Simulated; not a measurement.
**N$_{2}$, quintet in cc-pVTZ: errors against UCCSDT(Q)**

Geometry: that of the N2, triplet, kept fixed.

```xyz
2

N     0.0000    0.0000    0.0000
N     0.0000    0.0000    1.2663
```

Basis cc-pVTZ. Correlated methods freeze the noble-gas cores, which leaves 10 electrons in 58 orbitals. Prefix R: restricted or restricted open-shell reference; prefix U: unrestricted. Active spaces: valence = (10e, 8o) chosen from the atoms' valence shells.

Full CI isn't at hand for all of this; UCCSDT(Q) serves as the reference, and is uncertain by the last step of the cluster series or more. The frozen core follows each run's orbitals, which can shift R against U totals by a few meV.

For open shells CISD is restricted-active-space CI with the open shells as a complete middle space.

The UHF ⟨S²⟩ is 6.032. The T1 diagnostic (RCCSD) is 0.0195 and the largest doubles amplitude (RCCSD) is 0.051. The T1 diagnostic (UCCSD) is 0.0105.

```tsv
level	E − E(UCCSDT(Q)) (kJ/mol)	share of correlation (%)	wall time
RHF	753.5	0.00	–
UHF	712.0	5.51	–
RMP2	98.0	87.00	–
UMP2	102.2	86.43	–
CISD	52.0	93.09	13 s
RCCSD	22.0	97.07	–
UCCSD	20.9	97.23	–
RCCSD(T)	3.1	99.59	2.3 s
UCCSD(T)	2.6	99.66	2 s
BCCD(T)	3.0	99.60	2.7 s
RCCSDT	1.1	99.86	–
UCCSDT	0.5	99.93	–
RCCSDT(Q)	0.5	99.93	82 s
CASSCF (valence space)	671.3	10.92	–
NEVPT2 (valence space)	110.6	85.32	1 s
MRCISD (valence space)	46.2	93.86	–
MRCISD+Q (valence space)	6.1	99.20	2.6 s
```

The correlation energy at UCCSDT(Q), counted from RHF, is -7.810 eV. That run took 71 s on 1 thread of Arm Neoverse V1, shared host.

Times hold each run's SCF and search for its determinant on a shared host, so for small cases they say little of a method's own cost; they ran on 1 thread of Arm Neoverse V1.

Natural occupations of CASSCF (valence space) about the gap: 1.998 1.991 1.981 1.002 1.002 0.999 0.999 0.028; effectively unpaired electrons, Σ n²(2−n)², 4.00.
